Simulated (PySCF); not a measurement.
This PySCF input asks for the NMR shieldings of SMILES CCNC(C)=O, C$_{4}$H$_{9}$NO; the geometry comes from GFN2-xTB.

```python
import basis_set_exchange as bse
import numpy as np
from pyscf import gto, dft
from pyscf.prop import nmr

atoms = """
C    -2.184080   -0.205108    0.236432
C    -1.202214   -0.045521   -0.919636
N     0.154659   -0.332470   -0.513185
C     1.128477    0.607704   -0.471679
C     2.450139    0.081007    0.052649
O     0.956699    1.750766   -0.833449
H    -2.174578   -1.227175    0.611335
H    -1.920018    0.466739    1.049404
H    -3.190855    0.030592   -0.096811
H    -1.201102    0.985289   -1.280129
H    -1.481813   -0.710603   -1.744467
H     0.344606   -1.256300   -0.158614
H     2.333374   -0.271331    1.075300
H     2.795978   -0.744295   -0.565663
H     3.186314    0.878696    0.030943
"""
names = dict.fromkeys(["C", "N", "O", "H"], "pcSseg-1")
basis = {el: gto.basis.parse(bse.get_basis(n, elements=[el], fmt="nwchem")) for el, n in names.items()}
mol = gto.M(atom=atoms, basis=basis, charge=0, verbose=0)
mf = dft.RKS(mol, xc="PBE0")
mf.grids.level = 2
mf.grids.alignment = dft.numint.BLKSIZE   # the property module wants whole blocks of grid points
mf.conv_tol = 1e-9
mf.kernel()

calc = nmr.RKS(mf)   # GIAO
C = mf.mo_coeff
Co = C[:, mf.mo_occ > 0]
resp = mf.gen_response(singlet=True, hermi=2)
def vind(x):   # induced exchange potential for any number of trial vectors
    d = np.einsum("pi,xij,qj->xpq", C, 2 * x.reshape(-1, C.shape[1], Co.shape[1]), Co, optimize=True)
    return np.einsum("xpq,pi,qj->xij", resp(d - d.transpose(0, 2, 1)), C, Co, optimize=True).ravel()
mo1, _ = nmr.rhf.solve_mo1(calc, with_cphf=vind)
sigma = calc.kernel(mo1)
for i, s in enumerate(sigma):   # ppm
    w = np.linalg.eigvalsh((s + s.T) / 2)
    print("%2d %-2s iso %8.1f  s11 %8.1f  s22 %8.1f  s33 %8.1f" % (i, mol.atom_pure_symbol(i), w.mean(), *w))
```

Question: What does it print?

Answer: 
```
 0 C  iso    167.8  s11    150.1  s22    166.5  s33    186.7
 1 C  iso    151.3  s11    122.4  s22    159.7  s33    171.9
 2 N  iso    128.9  s11     29.3  s22    145.7  s33    211.7
 3 C  iso     19.0  s11    -72.5  s22     32.8  s33     96.9
 4 C  iso    162.6  s11    135.0  s22    157.5  s33    195.2
 5 O  iso    -81.7  s11   -403.5  s22   -182.1  s33    340.5
 6 H  iso     30.8  s11     27.0  s22     29.1  s33     36.2
 7 H  iso     30.6  s11     26.9  s22     29.1  s33     35.9
 8 H  iso     30.7  s11     26.3  s22     27.7  s33     38.0
 9 H  iso     27.3  s11     22.7  s22     28.0  s33     31.1
10 H  iso     29.0  s11     23.0  s22     28.4  s33     35.7
11 H  iso     27.4  s11     21.7  s22     29.4  s33     31.1
12 H  iso     29.8  s11     26.1  s22     29.3  s33     34.1
13 H  iso     29.8  s11     26.0  s22     29.1  s33     34.2
14 H  iso     29.9  s11     26.0  s22     28.2  s33     35.6
```

These numbers come from an equivalent density-fitted implementation of the same equations, which agrees with the script to about 0.01 ppm for H and up to a few tenths of a ppm for heavy atoms, so last digits may differ.

Question: Turn these shieldings into chemical shifts. δ = σ(ref) − σ, references computed at the same level: 13C (σ = 186.93 ppm) and 1H (σ = 31.72 ppm) against TMS; NH3 for 15N (σ = 267.73 ppm); 17O (σ = 336.08 ppm) against H2O.

Answer: Averaging equivalent atoms: C 3: 167.9; C 1: 35.6; C 4: 24.4; C 0: 19.1; N 2: 138.8; O 5: 417.8; H 11: 4.32; H 9/10: 3.56; H 12/13/14: 1.86; H 6/7/8: 1.04 ppm. Unscaled 17O shifts of doubly bonded oxygen tend to come out too high, by tens of ppm or more. Experimental scales use liquid or dissolved standards, which lie at an offset from isolated NH3 (liquid NH3: subtract about 20 ppm) and H2O (liquid H2O: subtract about 36 ppm).

Size and cost of the density-fitted run: 147 basis functions, 14 s wall time on 1 thread of an Arm Neoverse V1, shared host.
